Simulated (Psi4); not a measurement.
# O2 (oxygen) at UPBE/def2-TZVPD (sweep point 3)

What is the vertical ionisation energy of O2 (oxygen) at UPBE/def2-TZVPD (sweep point 3)? Input form: a Python script.

Program for the calculation: Psi4 1.11.

4 further runs of the same task are left out: 4 set aside as unsound or not needed.

**1. The molecule**

O2: 2 atoms, total charge 0, spin state triplet. SMILES: `O=O`. Geometry: relaxed at GFN2-xTB.

Bond lengths: O1–O2 1.210 Å.

**2. The energy at UPBE/def2-TZVPD (sweep point 3)**

job.py

```python
import psi4

psi4.set_memory('1600 MB')
psi4.set_num_threads(1)
psi4.set_output_file('o2.out', False)

geom = psi4.geometry("""
0 3
O      0.97685613    -0.31603780     0.50313958
O     -0.97685613     0.31603780    -0.50313958
units bohr
symmetry c1
""")

psi4.set_options({
    'basis': 'def2-TZVPD',
    'reference': 'uks',
    'puream': True,
    'scf_type': 'pk',
    'dft_radial_points': 35,
    'dft_spherical_points': 110,
    'maxiter': 150,
})

e = psi4.energy("pbe")
print('E =', round(e, 9))
```

Started as:

```sh
$ python job.py
```

o2.out:

```text
[...]
  Running in c1 symmetry.
[...]
  Nuclear repulsion =   27.987630427800006
[...]
  Multiplicity = 3
[...]
  Nalpha       = 9
  Nbeta        = 7
[...]
    Number of basis functions: 80
[...]
   @UKS iter   1:  -150.22235537036991   -2.59878e-01   3.58698e-03 DIIS/ADIIS
[...]
   @UKS iter   6:  -150.25009969465975   -6.24378e-08   5.76279e-07 DIIS
[...]
   @S^2 Observed:                2.004572295E+00
[...]
    Orbital Energies [Eh]
    ---------------------
    Alpha Occupied:
       1A    -18.904692     2A    -18.904671     3A     -1.208298
       4A     -0.753838     5A     -0.498559     6A     -0.497476
       7A     -0.497476     8A     -0.251331     9A     -0.251331
    Alpha Virtual:
      10A      0.031674    11A      0.035217    12A      0.061120
      13A      0.061120    14A      0.109883    15A      0.115388
      16A      0.115388    17A      0.146379    18A      0.253039
      19A      0.285065    20A      0.285094    21A      0.386688
      22A      0.433762    23A      0.435895    24A      0.435895
      25A      0.440859    26A      0.440859    27A      0.458811
[...]
  @UKS Final Energy:  -150.25009969465975
   => Energetics <=
    Nuclear Repulsion Energy =             27.9876304278000063
    One-Electron Energy =                -261.7153320490513693
    Two-Electron Energy =                 100.3628952024659640
    DFT Exchange-Correlation Energy =     -16.8852932758743499
    Empirical Dispersion Energy =           0.0000000000000000
    VV10 Nonlocal Energy =                  0.0000000000000000
    Total Energy =                       -150.2500996946597525
[...]
 Multipole Moments:
 ------------------------------------------------------------------------------------
     Multipole            Electronic (a.u.)      Nuclear  (a.u.)        Total (a.u.)
 ------------------------------------------------------------------------------------
 L = 1.  Multiply by 2.5417464519 to convert [e a0] to [Debye]
 Dipole X            :          0.0000000            0.0000000            0.0000000
 Dipole Y            :         -0.0000000            0.0000000           -0.0000000
 Dipole Z            :          0.0000000            0.0000000            0.0000000
 Magnitude           :                                                    0.0000000
[...]
```

On the terminal:

```text
E = -150.250099695
```

It took 2.8 s on 1 thread of AMD EPYC 7B13 (Zen 3), shared host; peak memory 0.29 GiB.

**3. The doublet cation, same level**

o2.py

```python
import psi4

psi4.set_memory(1600000000)
psi4.set_num_threads(1)
psi4.set_output_file('output.dat', False)

geom = psi4.geometry("""
1 2
O      0.97685613    -0.31603780     0.50313958
O     -0.97685613     0.31603780    -0.50313958
units au
symmetry c1
""")

options = {'basis': 'def2-TZVPD', 'reference': 'uks', 'puream': True, 'scf_type': 'pk', 'dft_radial_points': 35, 'dft_spherical_points': 110, 'maxiter': 150}
psi4.set_options(options)

e, wfn = psi4.energy("pbe", molecule=geom, return_wfn=True)
print(f'total energy {e:.8f} hartree = {e * 27.211386:.5f} eV')
```

Started as:

```sh
$ python o2.py
```

output.dat:

```text
[...]
  Running in c1 symmetry.
[...]
  Nuclear repulsion =   27.987630427800006
[...]
  Multiplicity = 2
[...]
  Nalpha       = 8
  Nbeta        = 7
[...]
    Number of basis functions: 80
[...]
   @UKS iter   1:  -149.76929210073871    1.93185e-01   2.56476e-03 ADIIS/DIIS
[...]
   @UKS iter   6:  -149.78819849153066   -1.75206e-07   1.99377e-07 DIIS
[...]
   @S^2 Observed:                7.514981523E-01
[...]
    Orbital Energies [Eh]
    ---------------------
    Alpha Occupied:
       1A    -19.420575     2A    -19.420552     3A     -1.666625
       4A     -1.186346     5A     -0.933331     6A     -0.933165
       7A     -0.929402     8A     -0.688551
    Alpha Virtual:
       9A     -0.678845    10A     -0.299802    11A     -0.201727
      12A     -0.139137    13A     -0.138951    14A     -0.120927
      15A     -0.074340    16A     -0.053838    17A     -0.051758
      18A      0.010789    19A      0.011242    20A      0.050991
      21A      0.154082    22A      0.181626    23A      0.183593
      24A      0.201057    25A      0.206134    26A      0.208314
[...]
  @UKS Final Energy:  -149.78819849153066
   => Energetics <=
    Nuclear Repulsion Energy =             27.9876304278000063
    One-Electron Energy =                -254.3330115312429029
    Two-Electron Energy =                  92.9594198459256944
    DFT Exchange-Correlation Energy =     -16.4022372340134801
    Empirical Dispersion Energy =           0.0000000000000000
    VV10 Nonlocal Energy =                  0.0000000000000000
    Total Energy =                       -149.7881984915306646
[...]
 Multipole Moments:
 ------------------------------------------------------------------------------------
     Multipole            Electronic (a.u.)      Nuclear  (a.u.)        Total (a.u.)
 ------------------------------------------------------------------------------------
 L = 1.  Multiply by 2.5417464519 to convert [e a0] to [Debye]
 Dipole X            :          0.0000000            0.0000000            0.0000000
 Dipole Y            :         -0.0000000            0.0000000           -0.0000000
 Dipole Z            :          0.0000000            0.0000000            0.0000000
 Magnitude           :                                                    0.0000000
[...]
```

On the terminal:

```text
total energy -149.78819849 hartree = -4075.94449 eV
```

Wall time 2.7 s (1 thread of AMD EPYC 7B13 (Zen 3), shared host); peak memory 0.29 GiB.

**4. Results**

Level: UPBE/def2-TZVPD (sweep point 3).

| quantity | value |
| --- | --- |
| triplet O2: total energy | -150.25010 Eh |
| triplet O2: dipole moment | 0.00 D |
| triplet O2: HOMO energy (highest over α and β) | -6.84 eV |
| triplet O2: LUMO energy (lowest over α and β) | -4.53 eV |
| triplet O2: ⟨S²⟩ | 2.005 |
| doublet cation: total energy | -149.78820 Eh |
| doublet cation: HOMO energy (highest over α and β) | -18.74 eV |
| doublet cation: LUMO energy (lowest over α and β) | -18.47 eV |
| doublet cation: ⟨S²⟩ | 0.751 |
| vertical ionisation energy (to the doublet cation) | 12.569 eV |

What this shows: The vertical ionisation energy comes to 12.57 eV (1213 kJ/mol).
